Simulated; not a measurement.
**SiNH₃ (singlet): wave-function methods side by side at scale of all distances = 1.132, cc-pVDZ**

The task here is to estimate one member of a computed series from the others.

Method: cc-pVDZ, core rule «outside noble gas», up to 6 orbitals frozen; program: unnamed code, Gaussian basis.

Plan: UHF; CCSD(T) on RHF; CCSD(T) on UHF; BCCD(T) on RHF; CISD; CCSDT(Q) on RHF; CCSDT(Q) on UHF; CASSCF and MRCISD+Q, 2 electrons in 2 orbitals; CASSCF and NEVPT2, 2 electrons in 2 orbitals.

10 further runs of the same task are left out: 1 for a known fault of the program, 7 that didn't finish, 2 set aside as unsound or not needed.

### The system

The geometry derives from a PBE0/def2-TZVP stationary point (not a proven minimum). All distances are scaled together.

5 atoms, charge 0, spin multiplicity 1.

Atoms are counted from 1 here; the program's logs count them from 0.

Bond lengths: Si1–N2 1.803 Å, Si1–H3 1.687 Å, Si1–H4 1.672 Å, N2–H5 1.146 Å. Angles: N2–Si1–H3 129.4°, N2–Si1–H4 118.1°, H3–Si1–H4 112.5°, Si1–N2–H5 121.2°.

Set-up of the first run:

in.yaml reads:

```yaml
crystal:
  periodic: [false, false, false]
  atoms:
    - {symbol: Si, position_ang: [0.000000, -0.033688, 0.571081]}
    - {symbol: N, position_ang: [0.000000, 0.129280, -1.224557]}
    - {symbol: H, position_ang: [0.000000, -1.428591, 1.519943]}
    - {symbol: H, position_ang: [0.000000, 1.363545, 1.488614]}
    - {symbol: H, position_ang: [0.000000, -0.792775, -1.904411]}
basis:
  gaussian: {orbitals: cc-pVDZ}
magnetization: {spin_polarized: true, initial_magnetization: 0}
hamiltonian: {xc: hf}
output: {orbitals: {seedname: orbitals}}
```

Launch:

```sh
dft run in.yaml --threads 1 --pin off --events-out ev --progress --plain --max-ram 2393MiB
```

Among the steps run: UHF; CCSD(T) on RHF; CCSD(T) on UHF; BCCD(T) on RHF; CISD; CCSDT(Q) on RHF; CCSDT(Q) on UHF; CASSCF and MRCISD+Q, 2 electrons in 2 orbitals; CASSCF and NEVPT2, 2 electrons in 2 orbitals.

One table of the session follows, with a row left open; its other results are not shown here.

| method | from RCCSDT(Q) (meV) |
| --- | --- |
| RHF | ? |
| UHF | +8702.5 |
| RMP2 | +1086.0 |
| UMP2 | +2007.5 |
| CISD | +1404.5 |
| RCCSD | +500.5 |
| UCCSD | +527.7 |
| RCCSD(T) | +78.5 |
| UCCSD(T) | +169.1 |
| BCCD(T) | +85.0 |
| RCCSDT | +56.6 |
| UCCSDT | +58.6 |
| RCCSDT(Q) | 0 |
| UCCSDT(Q) | -8.4 |
| CASSCF pair | +8130.3 |
| NEVPT2 pair | +1156.9 |
| MRCISD pair | +1078.5 |
| MRCISD+Q pair | +223.4 |

Estimate the missing values for RHF.

As computed: from RCCSDT(Q) (meV): +9164.2. In the column «from RCCSDT(Q) (meV)» it is the highest.

Among the levels timed on like hardware and quicker than the yardstick, those that no quicker one beats, quickest first: NEVPT2 pair (0.63 s, +1156.9 meV); RCCSD(T) (0.75 s, +78.5 meV). Runs this short are mostly start-up, so their order is noise.

Limits of these values: The determinant is far from a pure spin state, so its energy mixes those of several spin states (harmless only where they are near-degenerate, as at dissociation). Warnings: restricted reference is unstable; spin contamination; large T1 diagnostic. Restricted and unrestricted rows rest on different reference determinants; where their highest levels disagree by more than a few hundredths of an eV, they describe different states and don't form one ladder.

Time and hardware: 9 timed runs behind this (inputs of 5 atoms) took 0.63 to 42 s of wall time each (median 0.97 s), on one thread of Intel Xeon Platinum 8488C. For example: BCCD(T)/cc-pVDZ, 0.91 s; CCSD(T)/cc-pVDZ (2 runs), 0.75 to 4.6 s each; CCSDT(Q)/cc-pVDZ (2 runs), 10 to 42 s each. The times give a sense of scale, and aren't a controlled comparison. The hosts were shared, so the times are rough. The program was a development build.
